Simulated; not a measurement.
CH$_{6}$BN, SMILES `BNC`. The species carries charge 0 and has multiplicity 1.

```xyz
9

B    -1.1983    0.7398    0.0007
N    -0.3002   -0.2524    0.3492
C     1.0371   -0.4329   -0.1659
H    -0.8718    1.5578   -0.8122
H    -2.2760    0.7518    0.5221
H    -0.5711   -0.9424    1.0327
H     1.2455    0.3520   -0.8926
H     1.7860   -0.3725    0.6298
H     1.1488   -1.4011   -0.6639
```

List the harmonic frequencies (cm⁻¹, unscaled) at PBE0-D4/def2-TZVP. (An estimate is asked.)

The calculation gave: 183, 402, 438, 810, 898, 994, 996, 1149, 1173, 1203, 1347, 1452, 1486, 1490, 1559, 2568, 2650, 3035, 3089, 3146, 3617.

Is this a minimum?

Yes, all 21 modes are real.

Give the ideal-gas thermochemistry at 298.15 K and 1 bar (rigid rotor, harmonic oscillator; point group Cs, symmetry number 1).

Zero-point energy 201.5 kJ/mol; H(298) − E = 215.2 kJ/mol; entropy 268.0 J/(mol·K), of which translation 155.7, rotation 92.1, vibration 20.2; G(298) − E = 135.3 kJ/mol.

Rotational constants (cm⁻¹)?

1.532, 0.318, 0.277.

Wall times of runs on this molecule (9 atoms): PBE0-D4/def2-TZVP relaxation, 4.7 s; PBE0-D4/def2-TZVP vibrational analysis, 28 s. They ran on 4 threads of Arm Neoverse V2. The hosts were shared, and the program was a development build.
